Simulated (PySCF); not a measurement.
Match the calculated data to a structure.

All candidates are C4H11N.

| technique | computed result |
| --- | --- |
| 1H NMR | chemical shifts (computed TMS as zero) by class: 2.51 (3 H), 2.45 (2 H), 1.49 (2 H), 0.97 (3 H), -0.12 (1 H) ppm [GIAO B97-2/pcSseg-2] |
| Dipole | 0.88 D [B97-2/pcSseg-2] |
| NMR, other nuclei | isotropic shieldings of nuclei other than C and H, by class: 213 (1 N) ppm [GIAO B97-2/pcSseg-2] |
| 13C NMR | chemical shifts (computed TMS as zero) by class: 60.8 (1 C), 40.6 (1 C), 29.5 (1 C), 14.8 (1 C) ppm [GIAO B97-2/pcSseg-2] |
| Rotational structure | rotational constants A, B, C: 18.816, 2.065, 1.959 GHz [PBE0-D3(BJ)/def2-TZVP] |

Electronic properties: PySCF, gas phase, density fitting. Levels stand in brackets. Geometry: PBE0-D3(BJ)/def2-TZVP, one conformer, isolated molecule. NMR classes are plain means over equivalent atoms (diastereotopic ones count apart unless rotation or inversion swaps them), as if these changed places fast.

Question: Which candidate is it?
A. `CCCCN`
B. `CCCNC`
C. `CCNCC`

Answer: B. It is `CCCNC`. Numbering: `[CH3:1][CH2:2][CH2:3][NH:4][CH3:5]`. Its formula, C4H11N, gives 0 degrees of unsaturation, so no ring and no π bond. 4 carbons fall into 4 classes; from least to most shielded: sp3 carbon bound to nitrogen [C3] (60.8 ppm), N-methyl carbon [C5] (40.6 ppm), chain CH2 carbon [C2] (29.5 ppm), methyl carbon [C1] (14.8 ppm). Hydrogen classes from least to most shielded: 3 H on an N-methyl carbon, C5 (2.51 ppm), 2 H on an sp3 carbon bound to nitrogen, C3 (2.45 ppm), 2 H on a chain CH2 carbon, C2 (1.49 ppm, a mean of values up to 0.5 ppm apart in this geometry), 3 H on a methyl carbon, C1 (0.97 ppm), 1 H on a secondary amine nitrogen, N4 (-0.12 ppm). The other shieldings belong to: 213 ppm, secondary amine nitrogen [N4]. By its constants the optimised geometry is an asymmetric top.

The others, at the same levels:
- `CCCCN` fails: its computed 13C shifts are 48.8 (1 C), 43.4 (1 C), 24.6 (1 C), 17.6 (1 C) ppm, 1H shifts are 2.69 (2 H), 1.33 (2 H), 1.25 (2 H), 1.00 (3 H), 0.39 (2 H) ppm and rotational constant A is 12.239 GHz (against 18.816 GHz).
- `CCNCC` fails: it has 2 carbon classes against 4; its computed 13C shifts are 50.6 (2 C), 18.5 (2 C) ppm, 1H shifts are 2.67 (4 H), 1.14 (6 H), -0.24 (1 H) ppm and rotational constant A is 17.929 GHz (against 18.816 GHz).

Each candidate is one conformer, not necessarily the lowest. Dipoles, sizes and rotational constants follow the conformer. The torsions of the flexible species, by atom-mapped SMILES:
- `[CH3:1][CH2:2][CH2:3][NH:4][CH3:5]`: C1–C2–C3–N4 180°, C2–C3–N4–C5 178°
- `[CH3:1][CH2:2][CH2:3][CH2:4][NH2:5]`: C1–C2–C3–C4 179°, C2–C3–C4–N5 64°, H–N5–C4–C3 -62°, H–N5–C4–C3 57°
- `[CH3:1][CH2:2][NH:3][CH2:4][CH3:5]`: C1–C2–N3–C4 177°, C2–N3–C4–C5 -177°

Wall times with 16 atoms in the input: B97-2/pcSseg-2 NMR shielding (3 runs), 29 to 49 s each; PBE0-D3(BJ)/def2-TZVP geometry optimisation (3 runs), 86 s to 3 min each. They ran on 1 to 2 threads of various Arm Neoverse and Intel Xeon processors. This isn't a like-for-like benchmark. The hosts were shared with other jobs.
